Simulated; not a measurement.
The same path of FH3Si + H2S (8 atoms, charge 0, multiplicity 1) was run twice with different band settings. Lost on the way: Si1–H2, S6–H8. Made: Si1–S6, H2–H8.

Method: RKS B3LYP-D4/def2-SVP.

Relaxed end points:

```xyz
8
Properties=species:S:1:pos:R:3
Si 0.378 0.092 -0.162
H 0.497 0.182 1.316
H 1.720 -0.133 -0.766
H -0.247 1.307 -0.739
F -0.540 -1.211 -0.540
S -3.056 0.135 1.211
H -2.612 -0.808 0.349
H -2.575 -0.543 2.278
```

```xyz
8
Properties=species:S:1:pos:R:3
Si -0.490 -0.041 -0.694
H -0.195 0.462 3.255
H 0.482 -0.888 0.040
H -0.145 1.400 -0.678
F -0.487 -0.555 -2.238
S -2.442 -0.182 0.176
H -2.401 -1.526 0.333
H -0.758 0.351 2.754
```

Common settings: spring 5.0 eV/Å²; optimiser quadratic models (default); start path through a guess of the saddle point; force threshold 0.05 eV/Å; iteration limit 60; end points relaxed.

| run | movable images | climbing image |
| --- | --- | --- |
| 1 | 5 | yes |
| 2 | 8 | no |

**Question.** What does each run give, and how far can it be trusted?

**Answer.** Run 1: converged after 27 iterations, highest image 2.023 eV above the first end. Neighbouring images differ by up to 1.8 eV, so the band resolves the path poorly. A vibrational analysis at the climbing image gives one clearly imaginary mode, 1161i cm⁻¹: a first-order saddle point.
Run 2: converged after 18 iterations, highest image 1.709 eV above the first end. Neighbouring images differ by up to 1.2 eV, so the band resolves the path poorly. No image climbed, so the highest image needn't sit at the top of the path.
The orbitals stay closed-shell, which can raise the energy where a bond breaks towards radicals; this wasn't checked here.

Wall time of the runs: B3LYP-D4/def2-SVP relaxation (2 runs, 8 atoms), 26 to 51 s each; B3LYP-D4/def2-SVP vibrational analysis, 77 s; B3LYP-D4/def2-SVP path search (2 runs, 8 atoms), 5.1 to 5.7 min each. They ran on one thread of Arm Neoverse V1. Launch command: `dft run input.yaml --threads 1 --pin off --max-ram 2048MiB --backend cpu --events-out ev --progress --plain --runs-dir out`. This isn't a like-for-like benchmark. The hosts were shared, and the program was a development build.
